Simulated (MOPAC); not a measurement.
# C3H6OS (SMILES COCC=S): AM1

What is the vertical ionisation energy of C3H6OS at AM1? 

The calculation is run with MOPAC 23.2.5.

7 further runs of the same task are left out: 1 that didn't finish, 6 set aside as unsound or not needed.

## (1) The molecule

The species is C3H6OS (11 atoms), meant as a singlet with charge 0. As SMILES, `COCC=S`. Geometry: optimised at AM1. This is one conformer, not always the lowest.

Bond lengths: C1–O2 1.418 Å, O2–C3 1.421 Å, C3–C4 1.493 Å, C4–S5 1.523 Å, C1–H6 1.118 Å, C1–H7 1.119 Å, C1–H8 1.118 Å, C3–H9 1.124 Å, C3–H10 1.128 Å, C4–H11 1.112 Å. Some angles: C1–O2–C3 113.7°, O2–C3–C4 112.4°, C3–C4–S5 126.3°, O2–C1–H6 110.6°, O2–C1–H7 104.4°, O2–C1–H8 110.7°, O2–C3–H9 110.6°, O2–C3–H10 103.6°, C4–C3–H9 111.1°, C4–C3–H10 109.8°.

## (2) Vibrational wavenumbers at AM1

File c3h6os.mop:

```
AM1 FORCE THERMO(200,600,200) THREADS=1 AUX(PRECISION=6)
C3H6OS

C -1.466728 1 0.375181 1 -0.521622 1
O -0.623719 1 -0.764627 1 -0.481779 1
C 0.753521 1 -0.449972 1 -0.327485 1
C 1.094476 1 -0.055058 1 1.071635 1
S 2.424697 1 0.511373 1 1.549608 1
H -1.202496 1 1.029728 1 -1.388727 1
H -2.495925 1 -0.045290 1 -0.645869 1
H -1.391957 1 0.955074 1 0.431125 1
H 1.060759 1 0.346399 1 -1.058231 1
H 1.276002 1 -1.414324 1 -0.590076 1
H 0.237779 1 -0.246295 1 1.753687 1
```

On the command line:

```
$ mopac c3h6os.mop
```

c3h6os.out:

```text
MOPAC v23.2.5
AM1 CALCULATION RESULTS
[...]
           Empirical Formula: C3 H6 O S  =    11 atoms
      MOLECULAR POINT GROUP   :   C1
[...]
 DIPOLE           X         Y         Z       TOTAL
 POINT-CHG.    -0.709     0.335    -0.494     0.926
 HYBRID        -0.555    -1.247    -0.268     1.391
 SUM           -1.263    -0.912    -0.762     1.734
          GRADIENT NORM =   0.00715
[...]
          ZERO POINT ENERGY      55.274 KCAL/MOL
[...]
 FREQUENCY            50.33         C  1 -- O  2         +16.1% (926.9%)      0.0%
[...]
 FREQUENCY           124.76         C  1 -- H  6         +19.8% (385.9%)     34.2%
[...]
 FREQUENCY          3068.18         C  4 -- H 11         +61.1% ( 78.3%)    100.0%
[...]
 FREQUENCY          3077.61         C  1 -- H  7         +51.3% ( 73.6%)     99.5%
[...]
 FREQUENCY          3085.24         C  4 -- H 11         +38.9% ( 61.9%)     99.9%
[...]
 FREQUENCY          3148.17         C  1 -- H  7         +49.0% ( 67.6%)     97.8%
[...]
   TEMP. (K)   PARTITION FUNCTION   H.O.F.    ENTHALPY  HEAT CAPACITY ENTROPY
                                   KCAL/MOL   CAL/MOLE    CAL/K/MOL  CAL/K/MOL
 298.00  VIB.     0.3475D+02                  2131.4361    13.3176    14.2033
         ROT.     0.1337D+06                   888.2803     2.9808    26.4362
         INT.     0.4645D+07                  3019.7164    16.2984    40.6395
         TRA.     0.8274D+27                  1480.4672     4.9680    39.4063
         TOT.                      -21.019    4500.1836    21.2665    80.0458
 200.00  VIB.     0.1024D+02                  1030.2436     9.3340     9.7748
         ROT.     0.7350D+05                   596.1613     2.9808    25.2476
[...]
           FORCE CONSTANT IN CARTESIAN COORDINATES (Millidynes/A)
    ATOM   CHEMICAL       X               Y               Z
   NUMBER   SYMBOL  FORCE CONSTANT  FORCE CONSTANT  FORCE CONSTANT
      1       C        9.260088        8.680505        7.798732
      2       O        9.732574        8.190067        1.370261
      3       C        8.467576        9.259844        8.272089
      4       C        3.181754        8.986447        7.727293
      5       S        0.552896        5.850654        0.716737
      6       H        1.531891        1.591070        3.741489
      7       H        1.286198        5.029661        0.632070
      8       H        1.536209        1.585498        3.745018
      9       H        1.481855        2.384367        2.935638
     10       H        4.864424        0.969781        0.947967
[...]
 * JOB ENDED NORMALLY *
[...]
```

Wall time 0.24 s (1 thread of Arm Neoverse N1, shared host).

## (3) The doublet cation: a single-point energy at AM1

File job.mop:

```
AM1 DISP UHF CHARGE=1 1SCF THREADS=1 AUX(PRECISION=6)
C3H6OS, AM1

C     -1.466728 1     0.375181 1    -0.521622 1
O     -0.623719 1    -0.764627 1    -0.481779 1
C      0.753521 1    -0.449972 1    -0.327485 1
C      1.094476 1    -0.055058 1     1.071635 1
S      2.424697 1     0.511373 1     1.549608 1
H     -1.202496 1     1.029728 1    -1.388727 1
H     -2.495925 1    -0.045290 1    -0.645869 1
H     -1.391957 1     0.955074 1     0.431125 1
H      1.060759 1     0.346399 1    -1.058231 1
H      1.276002 1    -1.414324 1    -0.590076 1
H      0.237779 1    -0.246295 1     1.753687 1
```

On the command line:

```
$ mopac job.mop
```

job.out (excerpt; [...] marks lines left out):

```text
MOPAC v23.2.5
AM1 CALCULATION RESULTS
[...]
           Empirical Formula: C3 H6 O S  =    11 atoms
      MOLECULAR POINT GROUP   :   C1
[...]
     SCF FIELD WAS ACHIEVED
[...]
                              SUM =        170.40048 KCAL/MOL = FINAL HEAT OF FORMATION
          TOTAL ENERGY            =       -972.51811 EV
          ELECTRONIC ENERGY       =      -3205.38355 EV
          CORE-CORE REPULSION     =       2232.86545 EV
          COSMO AREA              =        126.88 SQUARE ANGSTROMS
          COSMO VOLUME            =        114.48 CUBIC ANGSTROMS
          IONIZATION POTENTIAL    =         15.230644 EV
          ALPHA SOMO LUMO (EV)    =        -15.231 -6.880
          BETA  SOMO LUMO (EV)    =        -15.261 -7.902
          NO. OF ALPHA ELECTRONS  =         15
          NO. OF BETA  ELECTRONS  =         14
          MOLECULAR WEIGHT        =         90.1398         POINT GROUP:  C1
[...]
                             CARTESIAN COORDINATES
   1    C       -1.466728000     0.375181000    -0.521622000
[...]
              NET ATOMIC CHARGES AND DIPOLE CONTRIBUTIONS
  ATOM NO.   TYPE          CHARGE      No. of ELECS.   s-Pop       p-Pop
    1          C          -0.100244        4.1002     1.24794     2.85231
    2          O          -0.223057        6.2231     1.88283     4.34023
    3          C          -0.015937        4.0159     1.23191     2.78402
    4          C          -0.481967        4.4820     1.31777     3.16420
    5          S           0.944509        5.0555     1.88053     3.17496
    6          H           0.090188        0.9098     0.90981
    7          H           0.148973        0.8510     0.85103
    8          H           0.058755        0.9412     0.94124
    9          H           0.135972        0.8640     0.86403
   10          H           0.181538        0.8185     0.81846
   11          H           0.261269        0.7387     0.73873
 DIPOLE           X         Y         Z       TOTAL
 POINT-CHG.     5.468     2.315     3.096     6.697
 HYBRID        -1.287    -0.252    -0.159     1.321
 SUM            4.181     2.063     2.937     5.510
[...]
                    (S**2)  =    0.968661
[...]
 * JOB ENDED NORMALLY *
[...]
```

Run time: 0.04 s. Hardware: 1 thread of Arm Neoverse N1, shared host.

## (4) Outcome

At AM1:

```
                                          quantity           value
                     run 2, AM1: heat of formation  -21.0 kcal/mol
            run 2, AM1: lowest harmonic wavenumber         50 cm⁻¹
           run 2, AM1: highest harmonic wavenumber       3148 cm⁻¹
                     run 2, AM1: zero-point energy    231.3 kJ/mol
                      doublet cation: total energy    -35.73938 Eh
        doublet cation: HOMO energy (over α and β)       -15.23 eV
        doublet cation: LUMO energy (over α and β)        -7.90 eV
                 doublet cation: heat of formation  170.4 kcal/mol
                              doublet cation: ⟨S²⟩           0.969
vertical ionisation energy (to the doublet cation)        8.301 eV
```

**Reading.** The vertical ionisation energy comes to 8.30 eV (801 kJ/mol). All 27 modes (run 2, AM1) are real, so the shape is a minimum at this level. ⟨S²⟩ (doublet cation) is 0.97 where a pure doublet has 0.75: the reference is spin-contaminated.
